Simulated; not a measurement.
We consider SnS (Pnma, No. 62), described by r²SCAN (PAW).

Numerical settings: plane-wave cutoff 560 eV, 8×8×4 k mesh (along the axes of the cell as run), Fermi–Dirac smearing 0.01 eV, scalar-relativistic PAW data made under PBE.

Energies at three volumes about the minimum:

| V (Å³/atom) | E − E_lowest (meV/atom) |
|---|---|
| 25.016 | 0.79 |
| 25.526 | 0.00 |
| 26.037 | 0.66 |

Fit a parabola by hand: where is the minimum, and what is the bulk modulus?

Slopes: (0.00 − 0.79)/(25.526 − 25.016) = -1.549 and (0.66 − 0.00)/(26.037 − 25.526) = 1.292 meV/Å³. Curvature E″ = 2 × (1.292 − (-1.549))/(26.037 − 25.016) = 5.565 meV/Å⁶. From the middle of the first interval, the slope vanishes at V0 = 25.2710 − (-1.549)/5.565 = 25.549 Å³/atom. B = V0 E″ = 25.549 × 5.565 meV/Å³ × 0.1602 GPa per meV/Å³ = 22.8 GPa. The full Birch–Murnaghan fit to all volumes gives V0 = 25.530 Å³/atom and B0 = 22.5 GPa.

Shape and atoms are relaxed at each volume.

Note: the relaxation could not lower the start's symmetry, so the cell can be a saddle point above a distorted one; the volume lies 5 % above that of the published cell; the bulk modulus comes from volumes at which shape and atoms were relaxed.

The program is a quantum-chemistry and plane-wave code.
